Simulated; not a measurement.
`C/C(F)=C\F` + H₂ → `F/C=C/F` + CH₄ at 600 K and 1 bar (hydrogenolysis of a C–C bond).

Program: an electronic-structure code. Geometries: PBE0-D4/def2-TZVP. ΔE: electronic, gas phase. CBS: MP2 limit from def2 TZ/QZ plus the TZ coupled-cluster correction, frozen cores. This one scheme is used for every species. Double bonds are as drawn, so ΔE can hold a change between cis and trans.

| species | CCSD(T)/CBS energy (Eh) | H − E (kJ/mol) | S (J/(mol·K)) |
| --- | --- | --- | --- |
| `C/C(F)=C\F` | -316.10793 | 219.1 | 377.5 |
| H₂ | -1.17544 | 43.9 | 150.8 |
| `F/C=C/F` | -276.83639 | 132.3 | 318.2 |
| CH₄ | -40.46206 | 140.4 | 215.7 |

H − E and S are ideal-gas, rigid-rotor, harmonic terms from PBE0-D4/def2-TZVP. For small species the MP2-based limit differs from directly extrapolated CCSD(T) by up to some mEh (0.8 for H₂); such offsets cancel only in part. 1 Eh = 2625.50 kJ/mol, R = 8.31446 J/(mol·K).

Task: By hand: ΔE, ΔH, ΔS and ΔG.

Result: ΔE = (-276.83639) + (-40.46206) − (-316.10793) − (-1.17544) = -0.01508 Eh = -39.6 kJ/mol. Δ(H − E) = 132.3 + 140.4 − 219.1 − 43.9 = 9.7, so ΔH = -29.9 kJ/mol. ΔS = 318.2 + 215.7 − 377.5 − 150.8 = 5.6 J/(mol·K). ΔG = -29.9 − 600 × (5.6)/1000 = -33.3 kJ/mol.

Task: By hand: the equilibrium constant, and the temperature at which ΔG would vanish if ΔH and ΔS stayed fixed.

Result: log₁₀ K = −ΔG/(RT ln 10) = 2.9. ΔH and −TΔS have one sign here, so there is no such temperature. One of them is within its doubt of zero, so this could turn.

The number of gas molecules stays the same, so ΔS is small and ΔH decides. A doubt of 5 kJ/mol in ΔE shifts log₁₀ K by 0.4 here. These are equilibria of isolated gas molecules and say nothing of rates. Largest T1 diagnostic: 0.012 (customary marks: 0.02 for closed shells, 0.045 for open ones).

Wall times of runs on species here (2 to 9 atoms): PBE0-D4/def2-TZVP relaxation (4 runs), 0.15 to 16 s each; PBE0-D4/def2-TZVP vibrational analysis (4 runs), 0.15 s to 1.8 min each. They ran on 2 to 4 threads of Intel Xeon Platinum 8488C (where recorded). Some hosts were shared, so the times are rough. The program was a development build.
